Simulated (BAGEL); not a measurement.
# SiH3F (SMILES F[SiH3]) at HF/6-31G(d) (density fitting with qzvpp-jkfit, spherical functions)

Aim: the energy change on altering one bond length of SiH3F at HF/6-31G* (density fitting with qzvpp-jkfit, spherical functions), from 2 runs. 

Program for the calculation: BAGEL 1.2.2.

18 further runs of the same task are left out: 1 that didn't finish, 17 set aside as unsound or not needed.

**1. The structure to begin with**

SiH3F: 5 atoms, total charge 0, spin state singlet. SMILES: `F[SiH3]`. The shape is that of a PBE0-D4/def2-TZVP optimisation.

Bond lengths: F1–Si2 1.600 Å, Si2–H3 1.482 Å, Si2–H4 1.482 Å, Si2–H5 1.482 Å. Angles: F1–Si2–H3 108.3°, F1–Si2–H4 108.3°, F1–Si2–H5 108.3°, H3–Si2–H4 110.6°, H3–Si2–H5 110.6°, H4–Si2–H5 110.6°.

**2. The energy at HF/6-31G(d) (density fitting with qzvpp-jkfit, spherical functions)**

Input file job.json:

```json
{ "bagel": [

{
  "title": "molecule",
  "basis": "6-31gs.json",
  "df_basis": "qzvpp-jkfit",
  "angstrom": true,
  "geometry": [
    { "atom": "F", "xyz": [   -1.274600,    0.162800,    0.858000 ] },
    { "atom": "Si", "xyz": [    0.043300,   -0.019300,   -0.030700 ] },
    { "atom": "H", "xyz": [   -0.367800,   -0.192600,   -1.443700 ] },
    { "atom": "H", "xyz": [    0.768600,   -1.217900,    0.451600 ] },
    { "atom": "H", "xyz": [    0.880500,    1.193400,    0.123400 ] }
  ]
},
{ "title": "hf" },
{ "title": "print", "file": "orbitals.molden", "orbitals": true }

]}
```

The basis set 6-31G* is read from a file made from the Basis Set Exchange's data (not shown).

Started as:

```console
$ BAGEL_NUM_THREADS=1 BAGEL job.json > job.out
```

Log:

```text
* using 1 threads per process

  ===============================================================
  ===============================================================

  *** Geometry ***

  { "atom" : "F", "xyz" : [     -2.408645,      0.307647,      1.621385 ] },
  { "atom" : "Si", "xyz" : [      0.081825,     -0.036472,     -0.058015 ] },
  { "atom" : "H", "xyz" : [     -0.695041,     -0.363961,     -2.728198 ] },
  { "atom" : "H", "xyz" : [      1.452444,     -2.301497,      0.853400 ] },
  { "atom" : "H", "xyz" : [      1.663904,      2.255199,      0.233192 ] },

  Number of auxiliary basis functions:      259

  Since a DF basis is specified, we compute 2- and 3-index integrals:
    o Being stored without compression. Storage requirement is 0.003 GB

  Number of basis functions:       38
  Number of electrons      :       26

    * METHOD: MOLECULE                             0.05

  *** RHF ***

  === Nuclear Repulsion ===
    63.0428072243

      * DIIS with orbital gradients will be used.

  === RHF iteration (6-31gs.json) ===
      0       -390.03122461          0.03060858           0.01
      1       -390.10667626          0.01906050           0.01
      2       -390.14523972          0.00169958           0.01
      3       -390.14576200          0.00016551           0.01
      4       -390.14576778          0.00002939           0.01
      5       -390.14576797          0.00000413           0.01
      6       -390.14576797          0.00000089           0.01
      7       -390.14576797          0.00000018           0.01
      8       -390.14576797          0.00000005           0.01
      9       -390.14576797          0.00000001           0.01
     10       -390.14576797          0.00000000           0.01
    * SCF iteration converged.

    * Permanent dipole moment:
           (   -0.494005,     0.068187,     0.332993) a.u.

    * METHOD: HF                                   0.13

    * METHOD: PRINT                                0.00

  ===============================================================
```

It took 0.32 s on 1 thread of Arm Neoverse V1, shared host.

**3. The distorted shape**

Input file hf.json:

```json
{ "bagel": [

{
  "title": "molecule",
  "basis": "6-31gs.json",
  "df_basis": "qzvpp-jkfit",
  "angstrom": true,
  "geometry": [
    { "atom": "F", "xyz": [   -0.781271,    0.370764,    2.553632 ] },
    { "atom": "Si", "xyz": [    0.536629,    0.188664,    1.664932 ] },
    { "atom": "H", "xyz": [   -0.367800,   -0.192600,   -1.443700 ] },
    { "atom": "H", "xyz": [    1.261929,   -1.009936,    2.147232 ] },
    { "atom": "H", "xyz": [    1.373829,    1.401364,    1.819032 ] }
  ]
},
{ "title": "hf" },
{ "title": "print", "file": "orbitals.molden", "orbitals": true }

]}
```

The basis set 6-31G* is read from a file made from the Basis Set Exchange's data (not shown).

Started as:

```console
$ BAGEL_NUM_THREADS=1 BAGEL hf.json > hf.out
```

Log:

```text
* using 1 threads per process

  ===============================================================
  ===============================================================

  *** Geometry ***

  { "atom" : "F", "xyz" : [     -1.476388,      0.700642,      4.825665 ] },
  { "atom" : "Si", "xyz" : [      1.014082,      0.356523,      3.146265 ] },
  { "atom" : "H", "xyz" : [     -0.695041,     -0.363961,     -2.728198 ] },
  { "atom" : "H", "xyz" : [      2.384700,     -1.908502,      4.057680 ] },
  { "atom" : "H", "xyz" : [      2.596161,      2.648194,      3.437472 ] },

  Number of auxiliary basis functions:      259

  Since a DF basis is specified, we compute 2- and 3-index integrals:
    o Being stored without compression. Storage requirement is 0.003 GB

  Number of basis functions:       38
  Number of electrons      :       26

    * METHOD: MOLECULE                             0.06

  *** RHF ***

  === Nuclear Repulsion ===
    59.4120454618

      * DIIS with orbital gradients will be used.

  === RHF iteration (6-31gs.json) ===
      0       -389.77447625          0.03333672           0.01
      1       -389.87861543          0.02214646           0.01
      2       -389.93732054          0.00158608           0.01
      3       -389.93792226          0.00038548           0.01
      4       -389.93796019          0.00010463           0.01
      5       -389.93796367          0.00002408           0.01
      6       -389.93796389          0.00000477           0.01
      7       -389.93796390          0.00000125           0.01
      8       -389.93796390          0.00000034           0.01
      9       -389.93796390          0.00000009           0.01
     10       -389.93796390          0.00000002           0.01
     11       -389.93796390          0.00000001           0.01
    * SCF iteration converged.

    * Permanent dipole moment:
           (   -0.830306,    -0.069917,    -0.796188) a.u.

    * METHOD: HF                                   0.14

    * METHOD: PRINT                                0.00

  ===============================================================
```

It took 0.32 s on 1 thread of Arm Neoverse V1, shared host.

**4. Results**

At HF/6-31G* (density fitting with qzvpp-jkfit, spherical functions):

| quantity | value |
| --- | --- |
| first shape: total energy | -390.14577 Eh |
| first shape: dipole moment | 1.52 D |
| first shape: HOMO energy | -13.30 eV |
| first shape: LUMO energy | 3.51 eV |
| first shape: HOMO–LUMO gap | 16.82 eV |
| distorted shape: total energy | -389.93796 Eh |
| distorted shape: dipole moment | 2.93 D |
| distorted shape: HOMO energy | -8.16 eV |
| distorted shape: LUMO energy | -0.88 eV |
| distorted shape: HOMO–LUMO gap | 7.28 eV |
| energy change with the Si2–H3 bond stretched from 1.482 to 3.260 Å | 5.655 eV |

In words: One bond (distorted shape) is far stretched, which a spin-restricted single reference describes badly; a broken-symmetry solution may lie lower. With the Si2–H3 bond stretched from 1.482 to 3.260 Å the energy rises by 5.65 eV (130 kcal/mol). The first shape isn't relaxed at this level, so the change isn't measured from a minimum. A restricted reference can't describe the breaking bond well at this length.
